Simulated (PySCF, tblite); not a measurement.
# C₂H₂F₃NO: Lewis adducts, NMR shifts

What do calculations give for the Lewis adducts, NMR shifts of C₂H₂F₃NO (`NC(=O)C(F)(F)F`)?

Computed with tblite 0.8.0 and PySCF 2.14.0 and routines of our own; the level stands in each step. Atoms count from 0.

## Step 1: The starting structure

9 atoms, charge 0, multiplicity 1; geometry from: start built from the parent or by distance geometry.

## Step 2: Optimising the geometry with GFN2-xTB

The job: settings as JSON, then the geometry in Å.

```
{"job": {"kind": "relax", "xc": "GFN2-xTB", "basis": "xTB"}, "charge": 0, "multiplicity": 1}
N      1.397800    -0.377300     0.090300
C      0.246000     0.513200    -0.029300
O      0.519400     1.731500    -0.058600
C     -1.124000     0.011900    -0.065600
F     -1.225300    -0.837300    -1.153500
F     -1.970500     1.084500    -0.188100
F     -1.412300    -0.763000     1.052900
H      1.964800    -0.283500     0.974500
H      1.631200    -1.068000    -0.672900
```

Run with:

```
OMP_NUM_THREADS=1 python redox_run.py task.json out
```

One launch serves the whole session: the jobs run in the order shown.

Log:

```text
step      E/eV     max force
  0    -719.15142    6.602
  1    -719.64159    4.730
  2    -719.83834    2.559
  3    -719.93179    0.818
  4    -720.00716    0.823
  5    -720.06101    0.953
  6    -720.12974    0.986
  7    -720.19077    1.005
  8    -720.27920    1.083
  9    -720.34193    0.849
 10    -720.38609    0.659
 11    -720.42608    0.548
 12    -720.46300    0.747
 13    -720.50641    0.798
 14    -720.55819    0.760
 15    -720.61577    0.726
 16    -720.64438    0.853
 17    -720.65988    0.801
 18    -720.67489    0.419
 19    -720.68745    0.464
 20    -720.69778    0.276
 21    -720.70225    0.124
 22    -720.70400    0.115
 23    -720.70497    0.091
 24    -720.70567    0.072
 25    -720.70597    0.076
 26    -720.70610    0.034
 27    -720.70618    0.034
 28    -720.70633    0.048
 29    -720.70647    0.046
 30    -720.70659    0.030
 31    -720.70666    0.025
 32    -720.70671    0.019
 33    -720.70675    0.022
 34    -720.70678    0.017
 35    -720.70680    0.013
 36    -720.70682    0.009
```

Along the way: (not every step is listed)

| step | energy from step 0 (eV) | largest force (eV/Å) |
| --- | --- | --- |
| 0 | 0.0000 | 6.6021 |
| 1 | -0.4902 | 4.7300 |
| 2 | -0.6869 | 2.5588 |
| 3 | -0.7804 | 0.8179 |
| 4 | -0.8557 | 0.8234 |
| 5 | -0.9096 | 0.9531 |
| 6 | -0.9783 | 0.9865 |
| 7 | -1.0394 | 1.0045 |
| 8 | -1.1278 | 1.0827 |
| 10 | -1.2347 | 0.6592 |
| 12 | -1.3116 | 0.7467 |
| 14 | -1.4068 | 0.7596 |
| 16 | -1.4930 | 0.8531 |
| 18 | -1.5235 | 0.4194 |
| 20 | -1.5464 | 0.2760 |
| 22 | -1.5526 | 0.1151 |
| 24 | -1.5543 | 0.0718 |
| 26 | -1.5547 | 0.0340 |
| 28 | -1.5549 | 0.0475 |
| 30 | -1.5552 | 0.0297 |
| 31 | -1.5552 | 0.0245 |
| 32 | -1.5553 | 0.0187 |
| 33 | -1.5553 | 0.0224 |
| 34 | -1.5554 | 0.0167 |
| 35 | -1.5554 | 0.0133 |
| 36 | -1.5554 | 0.0086 |

Distances of close pairs at the start and the end, largest changes first:

| bond | before (Å) | after (Å) | change (Å) |
| --- | --- | --- | --- |
| N0–C1 | 1.461 | 1.341 | -0.120 |
| C1–C3 | 1.459 | 1.560 | +0.101 |
| C1–O2 | 1.249 | 1.199 | -0.050 |
| N0–H8 | 1.055 | 1.006 | -0.049 |
| C3–F5 | 1.372 | 1.325 | -0.047 |
| N0–H7 | 1.055 | 1.008 | -0.047 |
| C3–F6 | 1.391 | 1.344 | -0.046 |
| C3–F4 | 1.384 | 1.347 | -0.037 |

The end geometry stands in the next job.

## Step 3: Infrared spectrum with GFN2-xTB

The job: settings as JSON, then the geometry in Å.

```
{"job": {"kind": "ir", "xc": "GFN2-xTB", "basis": "xTB"}, "charge": 0, "multiplicity": 1}
N      1.307113    -0.341815     0.098980
C      0.358471     0.605375     0.130822
O      0.520398     1.773593     0.345256
C     -1.055143    -0.000489    -0.132954
F     -1.044513    -0.799191    -1.217421
F     -1.985192     0.923622    -0.321187
F     -1.442089    -0.773992     0.896418
H      2.264627    -0.069781     0.257019
H      1.103450    -1.305333    -0.107292
```

Log:

```text
mode    cm-1     km/mol
  1      19.9     13.52
  2     191.1     10.02
  3     215.1      2.98
  4     353.0     10.01
  5     393.8     48.58
  6     401.5    174.36
  7     444.9      0.39
  8     523.0     10.11
  9     559.3     59.42
 10     591.9     45.34
 11     695.3     17.99
 12     718.8      0.86
 13    1032.4     77.65
 14    1048.9    332.38
 15    1099.6    146.53
 16    1156.5    247.60
 17    1281.4     41.73
 18    1444.2     92.62
 19    1832.0    554.01
 20    3454.9     46.52
 21    3522.0     35.16
ZPE 125.485  H(298)-E 146.335  G(298)-E 43.507 kJ/mol  S 344.89 J/(mol K)
```

The strongest bands and the atoms that carry them (share of the mass-weighted mode):

| cm⁻¹ | km/mol | atoms |
| --- | --- | --- |
| 402 | 174.4 | H8 58 %, N0 15 % |
| 559 | 59.4 | H7 73 %, H8 12 % |
| 1032 | 77.7 | H8 32 %, N0 23 %, H7 21 %, O2 10 % |
| 1049 | 332.4 | C3 73 %, F6 13 %, F4 12 % |
| 1100 | 146.5 | C3 68 % |
| 1156 | 247.6 | C3 68 %, F5 22 % |
| 1444 | 92.6 | H8 40 %, H7 31 %, N0 21 % |
| 1832 | 554.0 | C1 64 %, O2 32 % |

## Step 4: Optimising the geometry at PBE0-D3(BJ)/ma-def2-SVP

Settings changed since step 3:

```diff
@@ -1,2 +1,2 @@
-{"job": {"kind": "ir", "xc": "GFN2-xTB", "basis": "xTB"}, "charge": 0, "multiplicity": 1}
+{"job": {"xc": "PBE0", "basis": "ma-def2-SVP", "d3": "d3bj", "grid": 1, "kind": "geom"}, "charge": 0, "multiplicity": 1}
 N      1.307113    -0.341815     0.098980
```

Log:

```text
step   0  E = -506.07936810  max force = 0.014075
step   1  E = -506.07993411  max force = 0.005804
step   2  E = -506.08037811  max force = 0.003256
step   3  E = -506.08045738  max force = 0.001108
step   4  E = -506.08048205  max force = 0.001188
step   5  E = -506.08053875  max force = 0.002297
step   6  E = -506.08064148  max force = 0.004215
step   7  E = -506.08081063  max force = 0.004528
step   8  E = -506.08091039  max force = 0.002159
step   9  E = -506.08096901  max force = 0.001521
step  10  E = -506.08099383  max force = 0.001376
step  11  E = -506.08103350  max force = 0.001848
step  12  E = -506.08096793  max force = 0.002794
step  13  E = -506.08110442  max force = 0.001004
step  14  E = -506.08110718  max force = 0.000461
step  15  E = -506.08110433  max force = 0.001426
step  16  E = -506.08109415  max force = 0.002684
step  17  E = -506.08110685  max force = 0.001846
step  18  E = -506.08111480  max force = 0.000436
optimisation converged
```

Run time: 1.8 min. Hardware: 1 thread of Arm Neoverse V1, shared host.

Along the way: (the energy doesn't fall at every step)

| step | energy from step 0 (eV) | largest force component (eV/Å) |
| --- | --- | --- |
| 0 | 0.0000 | 0.7238 |
| 1 | -0.0154 | 0.2985 |
| 2 | -0.0275 | 0.1674 |
| 3 | -0.0296 | 0.0570 |
| 4 | -0.0303 | 0.0611 |
| 5 | -0.0319 | 0.1181 |
| 6 | -0.0347 | 0.2167 |
| 7 | -0.0393 | 0.2328 |
| 8 | -0.0420 | 0.1110 |
| 9 | -0.0436 | 0.0782 |
| 10 | -0.0442 | 0.0708 |
| 11 | -0.0453 | 0.0950 |
| 12 | -0.0435 | 0.1437 |
| 13 | -0.0472 | 0.0516 |
| 14 | -0.0473 | 0.0237 |
| 15 | -0.0472 | 0.0733 |
| 16 | -0.0470 | 0.1380 |
| 17 | -0.0473 | 0.0949 |
| 18 | -0.0475 | 0.0224 |

Close pairs (by a distance rule), those that changed most:

| bond | before (Å) | after (Å) | change (Å) |
| --- | --- | --- | --- |
| C3–F6 | 1.344 | 1.326 | -0.019 |
| C1–C3 | 1.560 | 1.552 | -0.008 |
| C1–O2 | 1.199 | 1.206 | +0.007 |
| N0–C1 | 1.341 | 1.347 | +0.006 |
| N0–H7 | 1.008 | 1.012 | +0.004 |
| N0–H8 | 1.006 | 1.011 | +0.004 |
| C3–F5 | 1.325 | 1.327 | +0.002 |
| C3–F4 | 1.347 | 1.345 | -0.001 |

The next job starts from the end point, and lists it.

| at the end point | value |
| --- | --- |
| point group (found at 0.08 Å tolerance) | Cs |
| rotational constants (GHz, main isotopes) | 3.808, 2.499, 2.049 |
| dipole moment (D) | 4.13 |

## Step 5: Harmonic vibrations (C2H2F3NO): PBE0-D3(BJ)/ma-def2-SVP

The job: settings as JSON, then the geometry in Å.

```
{"job": {"xc": "PBE0", "basis": "ma-def2-SVP", "d3": "d3bj", "grid": 2, "kind": "hessian"}, "charge": 0, "multiplicity": 1}
N      1.311389    -0.447275     0.017591
C      0.362872     0.455699     0.333046
O      0.530787     1.478154     0.949720
C     -1.060000     0.103009    -0.176490
F     -1.087962    -1.081353    -0.814241
F     -1.484512     1.029622    -1.026125
F     -1.908594     0.036599     0.840104
H      2.260629    -0.267692     0.320213
H      1.099309    -1.293343    -0.492621
```

Log:

```text
coarse grid: 8824 points
cycle   1  E = -505.7743220262  dE =  1.335e+00  |g| = 1.114e+00  |ddm| = 3.687e+00
cycle   2  E = -504.9809434243  dE =  7.934e-01  |g| = 2.321e+00  |ddm| = 4.577e+00
cycle   3  E = -505.9931849670  dE = -1.012e+00  |g| = 3.223e-01  |ddm| = 3.643e+00
cycle   4  E = -506.0104875142  dE = -1.730e-02  |g| = 1.251e-01  |ddm| = 4.403e-01
cycle   5  E = -506.0133656983  dE = -2.878e-03  |g| = 1.878e-02  |ddm| = 1.526e-01
cycle   6  E = -506.0134358888  dE = -7.019e-05  |g| = 6.885e-03  |ddm| = 2.516e-02
cycle   7  E = -506.0134456561  dE = -9.767e-06  |g| = 1.611e-03  |ddm| = 7.105e-03
final grid: 90176 points
cycle   8  E = -506.0810599209  dE = -1.139e-05  |g| = 1.184e-02  |ddm| = 3.427e-02
cycle   9  E = -506.0809671866  dE =  9.273e-05  |g| = 2.480e-02  |ddm| = 3.820e-02
cycle  10  E = -506.0810866373  dE = -1.195e-04  |g| = 1.130e-03  |ddm| = 2.823e-02
cycle  11  E = -506.0810868685  dE = -2.313e-07  |g| = 2.028e-04  |ddm| = 1.326e-03
cycle  12  E = -506.0810868748  dE = -6.263e-09  |g| = 6.181e-05  |ddm| = 2.494e-04
cycle  13  E = -506.0810868754  dE = -6.395e-10  |g| = 1.820e-05  |ddm| = 7.584e-05
cycle  14  E = -506.0810868755  dE = -6.139e-11  |g| = 6.691e-06  |ddm| = 2.723e-05
converged SCF energy = -506.0810868755

mode    cm-1
  1      21.7
  2     254.6
  3     258.6
  4     389.5
  5     397.6
  6     431.0
  7     514.8
  8     586.6
  9     601.8
 10     653.8
 11     796.1
 12     801.8
 13    1097.3
 14    1194.2
 15    1239.2
 16    1244.9
 17    1442.3
 18    1605.0
 19    1884.0
 20    3626.6
 21    3767.4
ZPE 136.427  H(298)-E 155.986  G(298)-E 55.654 kJ/mol  S 336.51 J/(mol K)
```

Wall time 3.9 min (1 thread of Arm Neoverse V1, shared host); peak memory 1.9 GiB.

Zero-point energy 136.43 kJ/mol (xTB gave 125.48).

## Step 6: Single point (C2H2F3NO): wB97X-D3(BJ)/ma-def2-TZVP

Geometry: PBE0-D3(BJ)/ma-def2-SVP.

Settings changed since step 5:

```diff
@@ -1,2 +1,2 @@
-{"job": {"xc": "PBE0", "basis": "ma-def2-SVP", "d3": "d3bj", "grid": 2, "kind": "hessian"}, "charge": 0, "multiplicity": 1}
+{"job": {"kind": "sp", "xc": "wB97X", "basis": "ma-def2-TZVP", "d3": "d3bj", "grid": 2}, "charge": 0, "multiplicity": 1}
 N      1.311389    -0.447275     0.017591
```

Log:

```text
coarse grid: 8824 points
cycle   1  E = -506.9164719428  dE =  1.538e+00  |g| = 1.310e+00  |ddm| = 2.295e+00
cycle   2  E = -506.6823485739  dE =  2.341e-01  |g| = 1.851e+00  |ddm| = 1.729e+00
cycle   3  E = -507.2300910581  dE = -5.477e-01  |g| = 1.620e-01  |ddm| = 9.706e-01
cycle   4  E = -507.2336178908  dE = -3.527e-03  |g| = 8.696e-02  |ddm| = 1.290e-01
cycle   5  E = -507.2348883438  dE = -1.270e-03  |g| = 1.098e-02  |ddm| = 5.474e-02
cycle   6  E = -507.2349273305  dE = -3.899e-05  |g| = 4.058e-03  |ddm| = 1.464e-02
cycle   7  E = -507.2349343857  dE = -7.055e-06  |g| = 1.339e-03  |ddm| = 7.587e-03
final grid: 90176 points
cycle   8  E = -507.2381321710  dE = -7.812e-05  |g| = 8.285e-03  |ddm| = 4.238e-02
cycle   9  E = -507.2381301397  dE =  2.031e-06  |g| = 8.982e-03  |ddm| = 7.387e-03
cycle  10  E = -507.2381415430  dE = -1.140e-05  |g| = 9.390e-04  |ddm| = 4.460e-03
cycle  11  E = -507.2381416927  dE = -1.498e-07  |g| = 5.055e-04  |ddm| = 6.719e-04
cycle  12  E = -507.2381417416  dE = -4.882e-08  |g| = 1.016e-04  |ddm| = 4.589e-04
cycle  13  E = -507.2381417461  dE = -4.535e-09  |g| = 4.106e-05  |ddm| = 1.852e-04
converged SCF energy = -507.2381417461
```

It took 13 s on 1 thread of Arm Neoverse V1, shared host; peak memory 1 GiB.

## Step 7: Optimising the geometry with GFN2-xTB

This step treats C2H3F3NO−, `N[C@H]([O-])C(F)(F)F`.

The job: settings as JSON, then the geometry in Å.

```
{"job": {"kind": "relax", "xc": "GFN2-xTB", "basis": "xTB"}, "charge": -1, "multiplicity": 1}
N      1.327600    -0.453400     0.012300
C      0.352100     0.464400     0.310000
O      0.548200     1.470500     0.952900
C     -1.062500     0.117600    -0.197100
F     -1.091200    -1.085200    -0.802900
F     -1.495500     1.027900    -1.034900
F     -1.908200     0.042400     0.829100
H      2.272100    -0.258700     0.325200
H      1.108300    -1.300200    -0.493800
H      0.608700     1.073200    -0.536800
```

Log:

```text
step      E/eV     max force
  0    -736.09987   13.196
  1    -738.20271    5.170
  2    -738.92349    3.401
  3    -739.58347    3.076
  4    -739.73391    1.341
  5    -739.82175    1.107
  6    -739.91125    0.671
  7    -739.92620    0.360
  8    -739.94191    0.387
  9    -739.95619    0.376
 10    -739.96929    0.350
 11    -739.97699    0.272
 12    -739.98243    0.207
 13    -739.98571    0.165
 14    -739.98898    0.165
 15    -739.99231    0.147
 16    -739.99577    0.179
 17    -739.99951    0.209
 18    -740.00362    0.234
 19    -740.00798    0.211
 20    -740.01251    0.204
 21    -740.01701    0.220
 22    -740.02197    0.202
 23    -740.02814    0.251
 24    -740.03541    0.232
 25    -740.04155    0.219
 26    -740.04634    0.233
 27    -740.05075    0.321
 28    -740.04541    0.715
 29    -740.06095    0.192
 30    -740.06539    0.160
 31    -740.07222    0.155
 32    -740.07377    0.181
 33    -740.08090    0.223
 34    -740.08555    0.183
 35    -740.08921    0.419
 36    -740.09574    0.319
 37    -740.10064    0.283
 38    -740.10541    0.526
 39    -740.10925    0.293
 40    -740.11410    0.236
 41    -740.11552    0.885
 42    -740.12588    0.206
 43    -740.13086    0.175
 44    -740.12184    1.129
 45    -740.14060    0.256
 46    -740.14566    0.255
 47    -740.14050    1.084
 48    -740.15717    0.160
 49    -740.16169    0.192
 50    -740.16176    0.706
 51    -740.16881    0.192
 52    -740.17093    0.200
 53    -740.17511    0.426
 54    -740.17925    0.207
 55    -740.18490    0.150
 56    -740.19646    0.280
 57    -740.20213    0.156
 58    -740.20460    0.206
 59    -740.20719    0.197
 60    -740.21018    0.335
 61    -740.21605    0.305
 62    -740.21880    0.138
 63    -740.22031    0.119
 64    -740.22231    0.105
 65    -740.22350    0.089
 66    -740.22416    0.080
 67    -740.22494    0.068
 68    -740.22569    0.082
 69    -740.22675    0.108
 70    -740.22817    0.169
 71    -740.23007    0.205
 72    -740.23215    0.220
 73    -740.23406    0.175
 74    -740.23586    0.176
 75    -740.23740    0.119
 76    -740.23908    0.129
 77    -740.24026    0.078
 78    -740.24102    0.067
 79    -740.24143    0.084
 80    -740.24199    0.075
 81    -740.24236    0.067
 82    -740.24264    0.063
 83    -740.24301    0.054
 84    -740.24344    0.057
 85    -740.24386    0.055
 86    -740.24408    0.033
 87    -740.24419    0.040
 88    -740.24426    0.037
 89    -740.24432    0.025
 90    -740.24435    0.017
 91    -740.24437    0.013
 92    -740.24438    0.013
 93    -740.24440    0.013
 94    -740.24442    0.014
 95    -740.24443    0.008
```

The steps of the relaxation: (not every step is listed)

| step | energy from step 0 (eV) | largest force (eV/Å) |
| --- | --- | --- |
| 0 | 0.0000 | 13.1959 |
| 1 | -2.1028 | 5.1697 |
| 2 | -2.8236 | 3.4006 |
| 3 | -3.4836 | 3.0756 |
| 4 | -3.6340 | 1.3410 |
| 5 | -3.7219 | 1.1066 |
| 6 | -3.8114 | 0.6715 |
| 7 | -3.8263 | 0.3599 |
| 8 | -3.8420 | 0.3870 |
| 16 | -3.8959 | 0.1792 |
| 24 | -3.9355 | 0.2319 |
| 32 | -3.9739 | 0.1806 |
| 40 | -4.0142 | 0.2365 |
| 48 | -4.0573 | 0.1595 |
| 56 | -4.0966 | 0.2801 |
| 64 | -4.1224 | 0.1049 |
| 72 | -4.1323 | 0.2197 |
| 80 | -4.1421 | 0.0755 |
| 88 | -4.1444 | 0.0369 |
| 90 | -4.1445 | 0.0168 |
| 91 | -4.1445 | 0.0134 |
| 92 | -4.1445 | 0.0125 |
| 93 | -4.1445 | 0.0133 |
| 94 | -4.1445 | 0.0136 |
| 95 | -4.1446 | 0.0081 |

Close pairs (by a distance rule), those that changed most:

| bond | before (Å) | after (Å) | change (Å) |
| --- | --- | --- | --- |
| N0–C1 | 1.372 | 1.514 | +0.142 |
| C1–H9 | 1.074 | 1.142 | +0.068 |
| C1–O2 | 1.210 | 1.275 | +0.065 |
| C3–F5 | 1.311 | 1.353 | +0.042 |
| C1–C3 | 1.542 | 1.580 | +0.037 |
| C3–F6 | 1.332 | 1.352 | +0.020 |
| C3–F4 | 1.347 | 1.364 | +0.017 |
| N0–H8 | 1.011 | 1.017 | +0.007 |

The next job starts from the end point, and lists it.

## Step 8: Vibrational analysis with GFN2-xTB

The job: settings as JSON, then the geometry in Å.

```
{"job": {"kind": "ir", "xc": "GFN2-xTB", "basis": "xTB"}, "charge": -1, "multiplicity": 1}
N      1.207658    -0.691985    -0.029902
C      0.479011     0.618968    -0.239304
O      0.794633     1.594714     0.518610
C     -1.027358     0.161913    -0.108855
F     -1.396104    -0.812949    -0.988085
F     -1.903767     1.165972    -0.339935
F     -1.359838    -0.328786     1.106235
H      1.097481    -0.920108     0.956964
H      2.194852    -0.476868    -0.146780
H      0.573142     0.787708    -1.364872
```

Log:

```text
mode    cm-1     km/mol
  1      62.8      3.59
  2     166.2      2.33
  3     201.9      2.65
  4     250.5     53.36
  5     323.3      4.99
  6     377.0      0.63
  7     461.2     18.42
  8     495.4     31.70
  9     526.7     31.60
 10     634.4     25.88
 11     694.6     40.69
 12     849.7    162.95
 13    1005.5    229.81
 14    1016.6    307.09
 15    1064.9     79.43
 16    1090.7     46.96
 17    1141.7     78.08
 18    1273.5     91.38
 19    1328.7    134.58
 20    1366.4    553.77
 21    1583.0     22.28
 22    2377.3    451.55
 23    3353.3     19.43
 24    3382.9     28.59
ZPE 149.702  H(298)-E 171.122  G(298)-E 67.678 kJ/mol  S 346.95 J/(mol K)
```

Which atoms move in the most intense modes:

| cm⁻¹ | km/mol | atoms |
| --- | --- | --- |
| 850 | 162.9 | C1 44 %, N0 41 % |
| 1006 | 229.8 | C3 66 %, F4 13 % |
| 1017 | 307.1 | C3 51 %, H8 16 % |
| 1065 | 79.4 | H8 29 %, H7 28 %, N0 15 %, C1 12 % |
| 1274 | 91.4 | H9 64 %, C1 13 % |
| 1329 | 134.6 | H9 53 %, O2 29 %, C1 16 % |
| 1366 | 553.8 | C1 43 %, H9 36 %, O2 15 % |
| 2377 | 451.6 | H9 96 % |

(Continued in part 2 of 4.)
